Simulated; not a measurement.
Input file:

```yaml
crystal:
  periodic: [false, false, false]
  atoms:
    - {symbol: P, position_ang: [0.000000, 0.000000, 0.000000]}
    - {symbol: H, position_ang: [0.000000, 0.000000, 1.427400]}
basis:
  gaussian: {orbitals: "6-31G*", fitting: {mean_field: def2-universal-jkfit}}
total_charge: -1
magnetization: {spin_polarized: true, initial_magnetization: 1}
correlation: {method: ccsdt_q, electrons: all}
accuracy: high
scf: {lower_state_search: full}
```

```sh
$ dft run in.yaml --threads 1 --pin off --events-out ev --progress --plain --max-ram 2393MiB
```

Log:

```
146 factors; integrals over basis functions are off by at most 9.8e-2 eV
mean field evaluation 1: about -9285.1027 eV, gradient 7.3e0 eV
mean field evaluation 2: about -9285.6028 eV, gradient 2.1e0 eV
mean field evaluation 4: about -9285.6471 eV, gradient 1.8e-1 eV
mean field evaluation 8: about -9285.6028 eV, gradient 2.1e0 eV
mean field evaluation 16: about -9285.6453 eV, gradient 4.0e-1 eV
mean field evaluation 32: about -9277.7056 eV, gradient 2.7e0 eV
mean field evaluation 64: about -9285.6478 eV, gradient 4.9e-4 eV
mean field -9285.64782304 eV, -341.2412634586 hartree, gradient 1.0e-8 eV, S^2 0.757694; 6 other end points of the search recorded, 0 dependent functions left out
reference -9285.64782304 eV, -341.2412634586 hartree; 9, 8 occupied and 12, 13 virtual orbitals, 146 factors
second order -2.55537549 eV of doubles, -0.00000000 eV of singles
cycle   1  -2.93113247 eV  change   -3.8e-1 eV  update   5.1e-2
cycle   2  -3.13172977 eV  change   -2.0e-1 eV  update   1.9e-2
cycle   3  -3.14772968 eV  change   -1.6e-2 eV  update   5.3e-3
cycle   4  -3.15042089 eV  change   -2.7e-3 eV  update   2.1e-3
cycle   5  -3.14895903 eV  change    1.5e-3 eV  update   6.2e-4
cycle   6  -3.14922667 eV  change   -2.7e-4 eV  update   2.1e-4
cycle   7  -3.14936089 eV  change   -1.3e-4 eV  update   7.7e-5
cycle   8  -3.14935669 eV  change    4.2e-6 eV  update   2.9e-5
cycle   9  -3.14932701 eV  change    3.0e-5 eV  update   1.4e-5
cycle  10  -3.14934095 eV  change   -1.4e-5 eV  update   5.6e-6
cycle  11  -3.14934022 eV  change    7.3e-7 eV  update   2.0e-6
cycle  12  -3.14934066 eV  change   -4.4e-7 eV  update   8.0e-7
cycle  13  -3.14933995 eV  change    7.1e-7 eV  update   2.5e-7
cycle  14  -3.14933998 eV  change   -2.3e-8 eV  update   8.5e-8
cycle  15  -3.14933999 eV  change   -9.8e-9 eV  update   3.5e-8
cycle  16  -3.14934001 eV  change   -2.2e-8 eV  update   1.6e-8
cycle  17  -3.14934001 eV  change    3.0e-9 eV  update   1.1e-8
cycle  18  -3.14934001 eV  change   -2.7e-9 eV  update   4.2e-9
cycle  19  -3.14934001 eV  change   4.5e-10 eV  update   1.2e-9
perturbative correction -0.00150024 eV, -0.0000551328 hartree
Total energy: -9288.79866329 eV, -341.3570547021 hartree
```

Ran on 1 thread of Arm Neoverse V1, shared host: 8 s wall, 0.29 GiB peak host memory.
